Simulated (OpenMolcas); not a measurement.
# C2H4N2S2 (dithiooxamide): levels of theory compared

Aim: a comparison of 3 runs (HF/ANO-RCC-MB, CASSCF(8,6)/ANO-RCC-VDZ, CASSCF(8,6)/ANO-RCC-VDZP) of C2H4N2S2 (dithiooxamide). 

The calculation is run with OpenMolcas 26.06.

### 1 The system as given

C2H4N2S2: 10 atoms, total charge 0, spin state singlet. SMILES: `NC(=S)C(N)=S`. The coordinates come from a GFN2-xTB relaxation. This is one conformer, not always the lowest.

Bond lengths: N1–C2 1.331 Å, C2–S3 1.650 Å, C2–C4 1.476 Å, C4–N5 1.331 Å, C4–S6 1.650 Å, N1–H7 1.005 Å, N1–H8 1.014 Å, N5–H9 1.005 Å, N5–H10 1.014 Å. Some angles: N1–C2–S3 123.2°, N1–C2–C4 116.3°, S3–C2–C4 120.5°, C2–C4–N5 116.3°, C2–C4–S6 120.5°, N5–C4–S6 123.2°, C2–N1–H7 120.5°, C2–N1–H8 118.1°, C4–N5–H9 120.5°, C4–N5–H10 118.0°.

### 2 The energy at HF/ANO-RCC-MB (DKH2) (run 1)

The input, step1.input:

```
&GATEWAY
  COORD
  10
  bohr
  N     -0.67965890    -3.28768882    -0.34349552
  C      0.69545701    -1.18310083    -0.24921708
  S      3.78665211    -1.14642125    -0.65505466
  C     -0.69570267     1.18355437     0.24659036
  N      0.67971559     3.28784000     0.34345772
  S     -3.78818278     1.14764957     0.64658869
  H      0.14709628    -4.96591680    -0.67419759
  H     -2.57070783    -3.14166968    -0.07488985
  H     -0.14605693     4.96550106     0.67916757
  H      2.57136924     3.14021459     0.08105035
  BASIS=ANO-RCC-MB
  GROUP=NoSym

&SEWARD

&SCF
  PRORBITALS=0
```

On the command line:

```
$ export MOLCAS_MEM=1860
$ pymolcas step1.input > step1.log
```

The log of the run:

```text
--- Start Module: gateway ---
[...]
--- Stop Module: gateway /rc=_RC_ALL_IS_WELL_ ---
--- Start Module: seward ---
[...]
      Basis functions           42
--- Stop Module: seward /rc=_RC_ALL_IS_WELL_ ---
[...]
--- Start Module: scf ---
[...]
       Convergence after  12 Iterations
[...]
::    Total SCF energy                               -983.9298979155
[...]
      Total spin, S                                     0.0000000000
[...]
      Total electronic charge=   62.000000
      Total            charge=   -0.000000
[...]
      Dipole Moment (debye):
      Origin of the operator (angstrom)=   -0.0002    0.0002   -0.0013
                   X=  3.2943E-03               Y= -2.6493E-03               Z=  1.7099E-02           Total=  1.7614E-02
      Quadrupole Moment (debye*angstrom):
[...]
--- Stop Module: scf /rc=_RC_ALL_IS_WELL_ ---
[...]
```

Run time: 5.4 s. Hardware: 1 thread of Arm Neoverse V1, shared host; peak memory 0.39 GiB.

### 3 A single-point energy at CASSCF(8,6)/ANO-RCC-VDZ (DKH2, RICD fitting) (run 2)

The input, step2.input:

```
* C2H4N2S2 CASSCF
&GATEWAY
Coord
10
bohr
N     -0.67965890    -3.28768882    -0.34349552
C      0.69545701    -1.18310083    -0.24921708
S      3.78665211    -1.14642125    -0.65505466
C     -0.69570267     1.18355437     0.24659036
N      0.67971559     3.28784000     0.34345772
S     -3.78818278     1.14764957     0.64658869
H      0.14709628    -4.96591680    -0.67419759
H     -2.57070783    -3.14166968    -0.07488985
H     -0.14605693     4.96550106     0.67916757
H      2.57136924     3.14021459     0.08105035
Basis = ANO-RCC-MB
Group = NoSym
&SEWARD
&RASSCF
FileOrb = $CurrDir/step1.ScfOrb
Alter = 2
1 24 28
1 26 31
Spin = 1
Nactel = 8 0 0
Inactive = 27
Ras2 = 6
OrbListing = Nothing
>>> COPY $Project.RunFile RUNFIL1
>>> COPY $Project.RasOrb INPORB
&GATEWAY
Coord
10
bohr
N     -0.67965890    -3.28768882    -0.34349552
C      0.69545701    -1.18310083    -0.24921708
S      3.78665211    -1.14642125    -0.65505466
C     -0.69570267     1.18355437     0.24659036
N      0.67971559     3.28784000     0.34345772
S     -3.78818278     1.14764957     0.64658869
H      0.14709628    -4.96591680    -0.67419759
H     -2.57070783    -3.14166968    -0.07488985
H     -0.14605693     4.96550106     0.67916757
H      2.57136924     3.14021459     0.08105035
Basis = ANO-RCC-VDZ
Group = NoSym
RICD
&SEWARD
>>> COPY $Project.RunFile RUNFIL2
&EXPBAS
&RASSCF
FileOrb = $Project.ExpOrb
Spin = 1
Nactel = 8 0 0
Inactive = 27
Ras2 = 6
OrbListing = Nothing
OrbAppear = Compact
```

On the command line:

```
$ export MOLCAS_MEM=1860
$ pymolcas step2.input > step2.log
```

The log of the run:

```text
--- Start Module: gateway ---
[...]
--- Stop Module: gateway /rc=_RC_ALL_IS_WELL_ ---
[...]
      Basis functions           42
[...]
      Number of active orbitals                  6
[...]
      Spin quantum number                      0.0
[...]
      Active orbitals                            6
[...]
      Number of CSFs                           105
[...]
      Number of root(s) required                 1
[...]
      Convergence after 26 iterations
[...]
      printout of CI-coefficients larger than  0.05 for root  1
      energy=    -983.983936
      conf/sym  111111     Coeff  Weight
             1  222200  -0.95431 0.91070
            26  u22dud  -0.07334 0.00538
            31  220220   0.15326 0.02349
            38  2ud2ud  -0.16935 0.02868
            49  202220   0.12592 0.01586
            52  202202   0.06455 0.00417
      Natural orbitals and occupation numbers for root  1
      sym 1:   1.987461   1.927636   1.916278   1.987097   0.124052   0.057476
      ************************************************************************************************************************
      *                                                    Final results                                                     *
[...]
::    RASSCF root number  1 Total energy:   -983.98393633
[...]
      Basis functions           70
[...]
--- Start Module: expbas ---
[...]
--- Stop Module: expbas /rc=_RC_ALL_IS_WELL_ ---
--- Start Module: rasscf ---
[...]
      Convergence after 20 iterations
[...]
      Natural orbitals and occupation numbers for root  1
      sym 1:   1.985994   1.944058   1.944497   1.986314   0.094278   0.044859
      ************************************************************************************************************************
      *                                                    Final results                                                     *
[...]
::    RASSCF root number  1 Total energy:   -984.23598790
[...]
      Total electronic charge=   62.000000
      Total            charge=   -0.000000
[...]
      Dipole Moment (debye):
      Origin of the operator (angstrom)=   -0.0002    0.0002   -0.0013
                   X=  3.3736E-03               Y= -2.5943E-03               Z=  1.6687E-02           Total=  1.7222E-02
      Quadrupole Moment (debye*angstrom):
[...]
--- Stop Module: rasscf /rc=_RC_ALL_IS_WELL_ ---
[...]
```

Wall time 11 s (1 thread of Arm Neoverse V1, shared host); peak memory 0.39 GiB.

### 4 A single-point energy at CASSCF(8,6)/ANO-RCC-VDZP (DKH2, RICD fitting) (run 3)

The input, step2.input:

```
>>> EXPORT MOLCAS_PRINT=2

&GATEWAY
 Coord
 10
 bohr
 N     -0.67965890    -3.28768882    -0.34349552
 C      0.69545701    -1.18310083    -0.24921708
 S      3.78665211    -1.14642125    -0.65505466
 C     -0.69570267     1.18355437     0.24659036
 N      0.67971559     3.28784000     0.34345772
 S     -3.78818278     1.14764957     0.64658869
 H      0.14709628    -4.96591680    -0.67419759
 H     -2.57070783    -3.14166968    -0.07488985
 H     -0.14605693     4.96550106     0.67916757
 H      2.57136924     3.14021459     0.08105035
 Basis=ANO-RCC-MB
 Group=NoSym

&SEWARD

&RASSCF
 FileOrb=$CurrDir/step1.ScfOrb
 Alter=2
 1 24 28
 1 26 31
 Spin=1
 Nactel=8 0 0
 Inactive=27
 Ras2=6
 OrbListing=Nothing
>>> COPY $Project.RunFile RUNFIL1
>>> COPY $Project.RasOrb INPORB

&GATEWAY
 Coord
 10
 bohr
 N     -0.67965890    -3.28768882    -0.34349552
 C      0.69545701    -1.18310083    -0.24921708
 S      3.78665211    -1.14642125    -0.65505466
 C     -0.69570267     1.18355437     0.24659036
 N      0.67971559     3.28784000     0.34345772
 S     -3.78818278     1.14764957     0.64658869
 H      0.14709628    -4.96591680    -0.67419759
 H     -2.57070783    -3.14166968    -0.07488985
 H     -0.14605693     4.96550106     0.67916757
 H      2.57136924     3.14021459     0.08105035
 Basis=ANO-RCC-VDZP
 Group=NoSym
 RICD

&SEWARD
>>> COPY $Project.RunFile RUNFIL2

&EXPBAS

&RASSCF
 FileOrb=$Project.ExpOrb
 Spin=1
 Nactel=8 0 0
 Inactive=27
 Ras2=6
 OrbListing=Nothing
 OrbAppear=Compact
```

On the command line:

```
$ export MOLCAS_MEM=1860
$ pymolcas step2.input > step2.log
```

The log of the run:

```text
--- Start Module: gateway ---
[...]
--- Stop Module: gateway /rc=_RC_ALL_IS_WELL_ ---
[...]
      Basis functions           42
[...]
      Number of active orbitals                  6
[...]
      Spin quantum number                      0.0
[...]
      Active orbitals                            6
[...]
      Number of CSFs                           105
[...]
      Number of root(s) required                 1
[...]
      Convergence after 26 iterations
[...]
      printout of CI-coefficients larger than  0.05 for root  1
      energy=    -983.983936
      conf/sym  111111     Coeff  Weight
             1  222200  -0.95431 0.91070
            26  u22dud  -0.07334 0.00538
            31  220220   0.15326 0.02349
            38  2ud2ud  -0.16935 0.02868
            49  202220   0.12592 0.01586
            52  202202   0.06455 0.00417
      Natural orbitals and occupation numbers for root  1
      sym 1:   1.987461   1.927636   1.916278   1.987097   0.124052   0.057476
      ************************************************************************************************************************
      *                                                    Final results                                                     *
[...]
::    RASSCF root number  1 Total energy:   -983.98393633
[...]
      Basis functions          112
[...]
--- Start Module: expbas ---
[...]
--- Stop Module: expbas /rc=_RC_ALL_IS_WELL_ ---
--- Start Module: rasscf ---
[...]
      Convergence after 28 iterations
[...]
      Natural orbitals and occupation numbers for root  1
      sym 1:   1.986537   1.951623   1.955424   1.986905   0.079165   0.040346
      ************************************************************************************************************************
      *                                                    Final results                                                     *
[...]
::    RASSCF root number  1 Total energy:   -984.40774046
[...]
      Total electronic charge=   62.000000
      Total            charge=   -0.000000
[...]
      Dipole Moment (debye):
      Origin of the operator (angstrom)=   -0.0002    0.0002   -0.0013
                   X=  3.3737E-03               Y= -2.0951E-03               Z=  1.3518E-02           Total=  1.4089E-02
      Quadrupole Moment (debye*angstrom):
[...]
--- Stop Module: rasscf /rc=_RC_ALL_IS_WELL_ ---
[...]
```

It took 28 s on 1 thread of Arm Neoverse V1, shared host; peak memory 0.39 GiB.

### 5 Overview of the runs

```tsv
run	level	integral approximation	active rule	inactive	energy (Eh)	dipole moment (D) of the reference	wall time
1	HF/ANO-RCC-MB (DKH2)	none	–	–	-983.929898	0.02	5.4 s
2	CASSCF(8,6)/ANO-RCC-VDZ (DKH2, RICD fitting)	RICD	pi	27	-984.235988	0.02	11 s
3	CASSCF(8,6)/ANO-RCC-VDZP (DKH2, RICD fitting)	RICD	pi	27	-984.407740	0.01	28 s
```

### 6 What came out

| quantity | value |
| --- | --- |
| run 3, CASSCF(8,6)/ANO-RCC-VDZP: total energy | -984.40774 Eh |
| run 3, CASSCF(8,6)/ANO-RCC-VDZP: dipole moment (CASSCF density) | 0.01 D |

**Reading.** In run 1 the basis is minimal, so dipoles, gaps and forces are rough. All runs together took 44 s, the longest 28 s.
